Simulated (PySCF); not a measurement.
Compound: C3H8FS (charge +1).
Geometry (GFN2-xTB, Å), atoms numbered from 1 in this order:
```
atom  x, y, z in Å
C1    -1.0370    1.1770    0.5917
S2     0.0556    0.3588   -0.5936
C3     1.5775    0.2578    0.3767
C4    -0.5395   -1.3849   -0.3834
F5    -0.5374   -1.6821    0.9270
H6    -0.6693    2.1880    0.7451
H7    -1.0546    0.6349    1.5337
H8    -2.0349    1.2262    0.1632
H9     2.3118   -0.3023   -0.1967
H10    1.9475    1.2679    0.5309
H11    1.3918   -0.2266    1.3319
H12    0.1437   -2.0577   -0.9093
H13   -1.5596   -1.4565   -0.7706
```

Structure optimised with GFN2-xTB, isolated species.

Take the most abundant isotopes and a rigid rotor. The values belong to one conformer with, in the numbering `[CH3:1][S+:2]([CH3:3])[CH2:4][F:5]`, C1–S2–C4–F5 -51°.

Problem. Give the principal moments of inertia and the rotational constants in MHz.

Solution. Ia = 104.36, Ib = 155.13, Ic = 182.94 u·Å²; 505379 MHz·u·Å²/I gives A = 4843, B = 3258, C = 2763 MHz.

Problem. Classify the top.

Solution. An asymmetric top: κ = (2 × 3258 − 4843 − 2763)/(4843 − 2763) = -0.52.

Problem. What does the inertial defect say?

Solution. Not planar: Δ = Ic − Ia − Ib = -76.55 u·Å². For a rigid frame Δ = −2 Σ m c², so Σ m c² = 38.27 u·Å² lies off the ab plane: 8.74 from hydrogen and 29.53 from heavier atoms. The atom farthest from that plane is 1.41 Å away.

Problem. Give the other two planar moments, Paa and Pbb, and the rms extents of the mass along the axes.

Solution. Paa = Σ m a² = (Ib + Ic − Ia)/2 = 116.85 and Pbb = Σ m b² = (Ia + Ic − Ib)/2 = 66.09 u·Å². With the mass M = 95.03 u, the rms extents √(P/M) along a, b and c are 1.11, 0.83, 0.63 Å.

Problem. Estimate the classical rotational partition function at 10 K, 100 K and 500 K.

Solution. Point group Cs, symmetry number σ = 1; q = (√π/σ)·√((kT/h)³/(ABC)), k/h = 20836.6 MHz/K: 808 at 10 K, 25500 at 100 K, 286000 at 500 K.

Whether it is a minimum is left open (no frequencies). No vibrational averaging or centrifugal distortion is included, and the geometry carries the error of its method.

All values are computed, not measured.

Run time: the PBE0/pcSseg-1 NMR shielding run behind this (13 atoms in its input) took 16 s of wall time on one thread of Intel Xeon at 2.7 GHz, with a peak memory of 0.63 GiB. The host was shared with other jobs, which can slow a run.
